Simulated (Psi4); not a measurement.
# Si2H6 (disilane) at revPBE/aug-cc-pVDZ, part 2 of 2

Psi4 1.11.

### 3 The triplet: the energy at U-revPBE/aug-cc-pVDZ

h6si2.dat reads:

```
memory 1600 MB

molecule m {
  0 3
  Si    -0.340500     0.490200    -1.004900
  Si     0.363500    -0.504400     0.991000
  H      0.833900     0.948200    -1.794900
  H     -1.112900    -0.483900    -1.821900
  H     -1.208000     1.664100    -0.717900
  H      1.139000     0.468600     1.806300
  H      1.228100    -1.680500     0.704000
  H     -0.811000    -0.959200     1.782600
  symmetry c1
}

set {
  basis                aug-cc-pVDZ
  reference            uks
  puream               true
  e_convergence        1e-09
  d_convergence        1e-08
  scf_type             pk
  dft_radial_points    99
  dft_spherical_points 590
  maxiter              100
}

E, wfn = energy('revpbe', return_wfn=True)
oeprop(wfn, 'WIBERG_LOWDIN_INDICES', 'DIPOLE', 'LOWDIN_CHARGES', title='REVPBE')
```

Command:

```console
$ psi4 -n 1 h6si2.dat h6si2.out
```

h6si2.out:

```text
Psi4 1.11 release

   => Loading Basis Set <=

    Name: AUG-CC-PVDZ
    Role: ORBITAL
    Keyword: BASIS

         ---------------------------------------------------------
                                   SCF
                              UKS Reference
                        1 Threads,   1525 MiB Core
         ---------------------------------------------------------

  ==> Geometry <==

    Molecular point group: c1
    Full point group: C1

    Geometry (in Angstrom), charge = 0, multiplicity = 3:

       Center              X                  Y                   Z               Mass
    ------------   -----------------  -----------------  -----------------  -----------------
         SI          -0.352001625503     0.497301625503    -0.997948374497    27.976926534650
         SI           0.351998374497    -0.497298374497     0.997951625503    27.976926534650
         H            0.822398374497     0.955301625503    -1.787948374497     1.007825032230
         H           -1.124401625503    -0.476798374497    -1.814948374497     1.007825032230
         H           -1.219501625503     1.671201625503    -0.710948374497     1.007825032230
         H            1.127498374497     0.475701625503     1.813251625503     1.007825032230
         H            1.216598374497    -1.673398374497     0.710951625503     1.007825032230
         H           -0.822501625503    -0.952098374497     1.789551625503     1.007825032230

  Running in c1 symmetry.

  Rotational constants: A =      1.43167  B =      0.16934  C =      0.16934 [cm^-1]
  Rotational constants: A =  42920.40303  B =   5076.82377  C =   5076.82214 [MHz]
  Nuclear repulsion =   90.773081159957201

  Charge       = 0
  Multiplicity = 3
  Electrons    = 34
  Nalpha       = 18
  Nbeta        = 16

  ==> Algorithm <==

  SCF Algorithm Type is PK.
  DIIS enabled.
  MOM disabled.
  Fractional occupation disabled.
  Guess Type is SAD.
  Energy threshold   = 1.00e-09
  Density threshold  = 1.00e-08
  Integral threshold = 1.00e-12

  ==> Primary Basis <==

  Basis Set: AUG-CC-PVDZ
    Blend: AUG-CC-PVDZ
    Number of shells: 52
    Number of basis functions: 108
    Number of Cartesian functions: 112
    Spherical Harmonics?: true
    Max angular momentum: 2

  ==> DFT Potential <==

   => LibXC <=

    Version 7.1.2

   => Composite Functional: REVPBE <=

    revPBE GGA Exchange-Correlation Functional

    Deriv               =              1
    GGA                 =           TRUE
    Meta                =          FALSE

    Exchange Hybrid     =          FALSE
    MP2 Hybrid          =          FALSE

   => Exchange Functionals <=

    1.0000   XC_GGA_X_PBE_R

   => Correlation Functionals <=

    1.0000     XC_GGA_C_PBE

   => LibXC Density Thresholds  <==

    XC_GGA_C_PBE:  1.00E-12
    XC_GGA_X_PBE_R:  1.00E-15

   => Molecular Quadrature <=

    Radial Scheme          =       TREUTLER
    Pruning Scheme         =           NONE
    Nuclear Scheme         =       TREUTLER

    Blocking Scheme        =         OCTREE
    BS radius alpha        =              1
    Pruning alpha          =              1
    Radial Points          =             99
    Spherical Points       =            590
    Total Points           =         449448
    Total Blocks           =           3207
    Max Points             =            256
    Max Functions          =            108
    Weights Tolerance      =       1.00E-15

  ==> Integral Setup <==

  Using in-core PK algorithm.
   Calculation information:
      Number of atoms:                   8
      Number of AO shells:              52
      Number of primitives:            148
      Number of atomic orbitals:       112
      Number of basis functions:       108

      Integral cutoff                 1.00e-12
      Number of threads:                 1

  Performing in-core PK
  Using 34650882 doubles for integral storage.
  We computed 948812 shell quartets total.
  Whereas there are 950131 unique shell quartets.

  ==> DiskJK: Disk-Based J/K Matrices <==

    J tasked:                  Yes
    K tasked:                   No
    wK tasked:                  No
    Memory [MiB]:             1037
    Schwarz Cutoff:          1E-12

  Cached 7.7% of DFT collocation blocks in 0.104 [GiB].

  Minimum eigenvalue in the overlap matrix is 2.6293474867E-04.
  Reciprocal condition number of the overlap matrix is 2.7539663302E-05.
    Using symmetric orthogonalization.

  ==> Pre-Iterations <==

  SCF Guess: Superposition of Atomic Densities via on-the-fly atomic UHF (no occupation information).

   -------------------------
    Irrep   Nso     Nmo
   -------------------------
     A        108     108
   -------------------------
    Total     108     108
   -------------------------

  ==> Iterations <==

                        Total Energy        Delta E     RMS |[F,P]|

   @UKS iter SAD:  -581.98088974088716   -5.81981e+02   0.00000e+00
   @UKS iter   1:  -582.12861784429424   -1.47728e-01   2.75692e-03 ADIIS/DIIS
   @UKS iter   2:  -582.08864520537998    3.99726e-02   2.96777e-03 ADIIS/DIIS
   @UKS iter   3:  -582.19729834958366   -1.08653e-01   1.19811e-03 ADIIS/DIIS
   @UKS iter   4:  -582.21297316029529   -1.56748e-02   2.56636e-04 ADIIS/DIIS
   @UKS iter   5:  -582.21351348519806   -5.40325e-04   1.45233e-04 ADIIS/DIIS
   @UKS iter   6:  -582.21379168277599   -2.78198e-04   7.50776e-05 DIIS
   @UKS iter   7:  -582.21387853738440   -8.68546e-05   9.62688e-06 DIIS
   @UKS iter   8:  -582.21388091536051   -2.37798e-06   7.45754e-06 DIIS
   @UKS iter   9:  -582.21388225161490   -1.33625e-06   4.56752e-06 DIIS
   @UKS iter  10:  -582.21388382194550   -1.57033e-06   4.57975e-06 DIIS
   @UKS iter  11:  -582.21388672035937   -2.89841e-06   4.38444e-06 DIIS
   @UKS iter  12:  -582.21388550435609    1.21600e-06   4.51877e-06 DIIS
   @UKS iter  13:  -582.21389913663882   -1.36323e-05   5.65787e-06 DIIS
   @UKS iter  14:  -582.21389934157912   -2.04940e-07   4.29873e-06 DIIS
   @UKS iter  15:  -582.21390230016414   -2.95859e-06   7.08964e-06 DIIS
   @UKS iter  16:  -582.21390242172504   -1.21561e-07   1.86684e-06 DIIS
   @UKS iter  17:  -582.21390331369071   -8.91966e-07   3.31140e-06 DIIS
   @UKS iter  18:  -582.21390334670002   -3.30093e-08   3.78751e-06 DIIS
   @UKS iter  19:  -582.21390362022601   -2.73526e-07   3.57906e-07 DIIS
   @UKS iter  20:  -582.21390361687213    3.35388e-09   4.44815e-07 DIIS
   @UKS iter  21:  -582.21390362151669   -4.64456e-09   3.08505e-07 DIIS
   @UKS iter  22:  -582.21390362369164   -2.17494e-09   4.73381e-08 DIIS
   @UKS iter  23:  -582.21390362372847   -3.68345e-11   8.85078e-09 DIIS
  Energy and wave function converged.

  ==> Post-Iterations <==

   Electrons on quadrature grid:
      Nalpha   =   18.0000062634 ; deviation = 6.263e-06
      Nbeta    =   16.0000000352 ; deviation = 3.522e-08
      Ntotal   =   34.0000062986 ; deviation = 6.299e-06

   @Spin Contamination Metric:   4.743133500E-03
   @S^2 Expected:                2.000000000E+00
   @S^2 Observed:                2.004743133E+00
   @S   Expected:                1.000000000E+00
   @S   Observed:                1.000000000E+00

    Orbital Energies [Eh]
    ---------------------

    Alpha Occupied:

       1A    -65.487776     2A    -65.487770     3A     -5.105471
       4A     -5.105450     5A     -3.517733     6A     -3.517114
       7A     -3.509644     8A     -3.509600     9A     -3.507957
      10A     -3.507913    11A     -0.556619    12A     -0.480381
      13A     -0.347147    14A     -0.345044    15A     -0.321020
      16A     -0.320632    17A     -0.317690    18A     -0.052533

    Alpha Virtual:

      19A     -0.044242    20A     -0.039945    21A     -0.033602
      22A     -0.006735    23A     -0.001719    24A      0.006542
      25A      0.008663    26A      0.008878    27A      0.010130
      28A      0.029308    29A      0.029894    30A      0.043055
      31A      0.067749    32A      0.069210    33A      0.073953
      34A      0.075002    35A      0.079890    36A      0.098961
      37A      0.102601    38A      0.105149    39A      0.129541
      40A      0.141141    41A      0.180339    42A      0.182203
      43A      0.182489    44A      0.231228    45A      0.235403
      46A      0.237238    47A      0.254579    48A      0.256619
      49A      0.271488    50A      0.273852    51A      0.277640
      52A      0.294504    53A      0.298198    54A      0.319859
      55A      0.332757    56A      0.375246    57A      0.377877
      58A      0.389594    59A      0.391207    60A      0.409336
      61A      0.419350    62A      0.435547    63A      0.438569
      64A      0.452377    65A      0.454751    66A      0.481999
      67A      0.488190    68A      0.492539    69A      0.500735
      70A      0.516631    71A      0.541160    72A      0.541842
      73A      0.557146    74A      0.602726    75A      0.605111
      76A      0.605889    77A      0.683942    78A      0.685289
      79A      0.723903    80A      0.749110    81A      0.749307
      82A      0.752643    83A      0.753603    84A      0.890107
      85A      1.065620    86A      1.076531    87A      1.077493
      88A      1.132927    89A      1.133895    90A      1.135424
      91A      1.446712    92A      1.483751    93A      1.576777
      94A      1.577920    95A      1.582635    96A      1.585263
      97A      1.668770    98A      1.676779    99A      1.780400
     100A      1.781340   101A      1.785743   102A      1.787969
     103A      1.808885   104A      1.861684   105A      1.920764
     106A      1.920954   107A      2.005628   108A      2.006076

    Beta Occupied:

       1A    -65.486210     2A    -65.486204     3A     -5.103630
       4A     -5.103615     5A     -3.513180     6A     -3.512636
       7A     -3.508578     8A     -3.508540     9A     -3.506223
      10A     -3.506184    11A     -0.521284    12A     -0.467057
      13A     -0.337202    14A     -0.324849    15A     -0.314437
      16A     -0.302663

    Beta Virtual:

      17A     -0.260559    18A     -0.023074    19A     -0.022476
      20A     -0.019006    21A     -0.001953    22A      0.007310
      23A      0.009260    24A      0.016974    25A      0.020910
      26A      0.021434    27A      0.025412    28A      0.039720
      29A      0.042655    30A      0.058206    31A      0.083860
      32A      0.087653    33A      0.091512    34A      0.092308
      35A      0.094528    36A      0.111925    37A      0.113735
      38A      0.114128    39A      0.142277    40A      0.154918
      41A      0.192379    42A      0.199265    43A      0.204912
      44A      0.241268    45A      0.246181    46A      0.252099
      47A      0.270750    48A      0.271044    49A      0.276476
      50A      0.283388    51A      0.284034    52A      0.311672
      53A      0.316582    54A      0.324782    55A      0.342744
      56A      0.385984    57A      0.388903    58A      0.398164
      59A      0.399079    60A      0.415239    61A      0.437332
      62A      0.449508    63A      0.450382    64A      0.463571
      65A      0.469154    66A      0.500953    67A      0.511401
      68A      0.513712    69A      0.520195    70A      0.544310
      71A      0.556775    72A      0.566582    73A      0.578839
      74A      0.615810    75A      0.617075    76A      0.624907
      77A      0.699244    78A      0.699391    79A      0.756265
      80A      0.758033    81A      0.762054    82A      0.766449
      83A      0.768278    84A      0.911241    85A      1.081624
      86A      1.086253    87A      1.095231    88A      1.143344
      89A      1.152370    90A      1.152825    91A      1.457813
      92A      1.493933    93A      1.587886    94A      1.590576
      95A      1.594420    96A      1.601567    97A      1.683049
      98A      1.690902    99A      1.796691   100A      1.797384
     101A      1.797798   102A      1.804552   103A      1.823939
     104A      1.875459   105A      1.932653   106A      1.941966
     107A      2.017360   108A      2.028035

    Final Occupation by Irrep:
              A
    DOCC [    16 ]
    SOCC [     2 ]
    NA   [    18 ]
    NB   [    16 ]

  @UKS Final Energy:  -582.21390362372847

   => Energetics <=

    Nuclear Repulsion Energy =             90.7730811599572007
    One-Electron Energy =                -985.1808522334939653
    Two-Electron Energy =                 356.0420818799490235
    DFT Exchange-Correlation Energy =     -43.8482144301407786
    Empirical Dispersion Energy =           0.0000000000000000
    VV10 Nonlocal Energy =                  0.0000000000000000
    Total Energy =                       -582.2139036237284699

  UHF NO Occupations:
  HONO-2 :   16  A 1.9991940
  HONO-1 :   17  A 1.0000000
  HONO-0 :   18  A 1.0000000
  LUNO+0 :   19  A 0.0008060
  LUNO+1 :   20  A 0.0007338
  LUNO+2 :   21  A 0.0003999
  LUNO+3 :   22  A 0.0001838

Computation Completed

Properties will be evaluated at   0.000000,   0.000000,   0.000000 [a0]

Properties computed using the SCF density matrix

 Multipole Moments:

 ------------------------------------------------------------------------------------
     Multipole            Electronic (a.u.)      Nuclear  (a.u.)        Total (a.u.)
 ------------------------------------------------------------------------------------

 L = 1.  Multiply by 2.5417464519 to convert [e a0] to [Debye]
 Dipole X            :         -0.0012720            0.0000845           -0.0011875
 Dipole Y            :          0.0005372           -0.0000845            0.0004527
 Dipole Z            :          0.0006808           -0.0000845            0.0005963
 Magnitude           :                                                    0.0014038

 ------------------------------------------------------------------------------------

	total time  =        121 seconds =       2.02 minutes

Properties will be evaluated at   0.000000,   0.000000,   0.000000 [a0]

Properties computed using the REVPBE density matrix

 Multipole Moments:

 ------------------------------------------------------------------------------------
     Multipole            Electronic (a.u.)      Nuclear  (a.u.)        Total (a.u.)
 ------------------------------------------------------------------------------------

 L = 1.  Multiply by 2.5417464519 to convert [e a0] to [Debye]
 Dipole X            :         -0.0012720            0.0000845           -0.0011875
 Dipole Y            :          0.0005372           -0.0000845            0.0004527
 Dipole Z            :          0.0006808           -0.0000845            0.0005963
 Magnitude           :                                                    0.0014038

 ------------------------------------------------------------------------------------
  Lowdin Charges: (a.u.)
   Center  Symbol    Alpha    Beta     Spin     Total
       1    SI     7.13229  6.42927  0.70302  0.43844
       2    SI     7.13230  6.42927  0.70303  0.43843
       3     H     0.64307  0.51382  0.12925 -0.15690
       4     H     0.58120  0.54325  0.03795 -0.12445
       5     H     0.64342  0.51366  0.12977 -0.15708
       6     H     0.58121  0.54325  0.03796 -0.12446
       7     H     0.64321  0.51374  0.12946 -0.15695
       8     H     0.64330  0.51374  0.12956 -0.15704

  Total alpha = 18.00000, Total beta = 16.00000, Total charge = -0.00000

  Wiberg Bond Indices using Orthogonal Lowdin Orbitals:

  Total Bond Index:
  Irrep: 1 Size: 8 x 8

                 1                   2                   3                   4                   5

    1     0.00000000000000     1.12390602397029     0.99499954430612     0.98363388709193     0.99503071527052
    2     1.12390602397029     0.00000000000000     0.16040815405585     0.14789422707544     0.16048228691811
    3     0.99499954430612     0.16040815405585     0.00000000000000     0.11294837049419     0.12723641730238
    4     0.98363388709193     0.14789422707544     0.11294837049419     0.00000000000000     0.11299109817411
    5     0.99503071527052     0.16048228691811     0.12723641730238     0.11299109817411     0.00000000000000
    6     0.14790440711790     0.98364771234755     0.00914534057342     0.00820565659265     0.00913827512608
    7     0.16043714773469     0.99499591088486     0.02385087930534     0.00916063511659     0.00617610352193
    8     0.16044658908082     0.99503250941352     0.00616284000469     0.00912053255536     0.02392781139830

                 6                   7                   8

    1     0.14790440711790     0.16043714773469     0.16044658908082
    2     0.98364771234755     0.99499591088486     0.99503250941352
    3     0.00914534057342     0.02385087930534     0.00616284000469
    4     0.00820565659265     0.00916063511659     0.00912053255536
    5     0.00913827512608     0.00617610352193     0.02392781139830
    6     0.00000000000000     0.11296288416636     0.11298107154594
    7     0.11296288416636     0.00000000000000     0.12724162131320
    8     0.11298107154594     0.12724162131320     0.00000000000000

  Alpha Contribution:
  Irrep: 1 Size: 8 x 8

                 1                   2                   3                   4                   5

    1     0.00000000000000     0.81309343310466     0.54102635229304     0.50928225915596     0.54118605181717
    2     0.81309343310466     0.00000000000000     0.09391008336666     0.08785185243130     0.09391894771767
    3     0.54102635229304     0.09391008336666     0.00000000000000     0.05565616043174     0.06772906470748
    4     0.50928225915596     0.08785185243130     0.05565616043174     0.00000000000000     0.05568633532293
    5     0.54118605181717     0.09391894771767     0.06772906470748     0.05568633532293     0.00000000000000
    6     0.08785902016855     0.50929245537786     0.00564866461464     0.00644280146049     0.00565167135856
    7     0.09392048248754     0.54108509343294     0.01946829764198     0.00566239291990     0.00462476561554
    8     0.09390415195382     0.54112699724216     0.00461258694103     0.00563633071253     0.01951645641294

                 6                   7                   8

    1     0.08785902016855     0.09392048248754     0.09390415195382
    2     0.50929245537786     0.54108509343294     0.54112699724216
    3     0.00564866461464     0.01946829764198     0.00461258694103
    4     0.00644280146049     0.00566239291990     0.00563633071253
    5     0.00565167135856     0.00462476561554     0.01951645641294
    6     0.00000000000000     0.05566620452578     0.05567827872338
    7     0.05566620452578     0.00000000000000     0.06773251128527
    8     0.05567827872338     0.06773251128527     0.00000000000000

  Beta Contribution:
  Irrep: 1 Size: 8 x 8

                 1                   2                   3                   4                   5

    1     0.00000000000000     0.31081259086563     0.45397319201308     0.47435162793597     0.45384466345335
    2     0.31081259086563     0.00000000000000     0.06649807068920     0.06004237464414     0.06656333920044
    3     0.45397319201308     0.06649807068920     0.00000000000000     0.05729221006245     0.05950735259490
    4     0.47435162793597     0.06004237464414     0.05729221006245     0.00000000000000     0.05730476285118
    5     0.45384466345335     0.06656333920044     0.05950735259490     0.05730476285118     0.00000000000000
    6     0.06004538694935     0.47435525696969     0.00349667595878     0.00176285513217     0.00348660376752
    7     0.06651666524715     0.45391081745192     0.00438258166336     0.00349824219669     0.00155133790639
    8     0.06654243712700     0.45390551217136     0.00155025306366     0.00348420184284     0.00441135498536

                 6                   7                   8

    1     0.06004538694935     0.06651666524715     0.06654243712700
    2     0.47435525696969     0.45391081745192     0.45390551217136
    3     0.00349667595878     0.00438258166336     0.00155025306366
    4     0.00176285513217     0.00349824219669     0.00348420184284
    5     0.00348660376752     0.00155133790639     0.00441135498536
    6     0.00000000000000     0.05729667964058     0.05730279282257
    7     0.05729667964058     0.00000000000000     0.05950911002792
    8     0.05730279282257     0.05950911002792     0.00000000000000

  Atomic Valences:

 #  #
 Irrep: 1
      1:    4.566358314572262
      2:    4.566366824665629
      3:    1.434751546041983
      4:    1.383954407100275
      5:    1.434982707711426
      6:    1.383985347469904
      7:    1.434825182042966
      8:    1.434912975311828

    Psi4 run time: 0:02:01.61
```

Run time: 2.1 min. Hardware: 1 thread of Intel Xeon Platinum 8259CL at 2.50GHz (Skylake/Cascade Lake), shared host; peak memory 0.69 GiB.

### 4 Outcome

What follows sums up all 2 parts.

At revPBE/aug-cc-pVDZ:

| quantity | value |
| --- | --- |
| singlet: total energy | -582.44564 Eh |
| singlet: dipole moment | 0.00 D |
| singlet: HOMO energy | -7.25 eV |
| singlet: LUMO energy | -0.62 eV |
| singlet: HOMO–LUMO gap | 6.63 eV |
| singlet: largest force on an atom | 0.396 eV/Å |
| triplet: total energy | -582.21390 Eh |
| triplet: dipole moment | 0.00 D |
| triplet: HOMO energy (highest over α and β) | -1.43 eV |
| triplet: ⟨S²⟩ | 2.005 |
| vertical energy of the triplet above the singlet | 6.306 eV |

**Reading.** At this shape the triplet lies 6.31 eV (145 kcal/mol) above the singlet. The largest force (singlet) is 0.40 eV/Å: the shape isn't a stationary point for this species at this level.
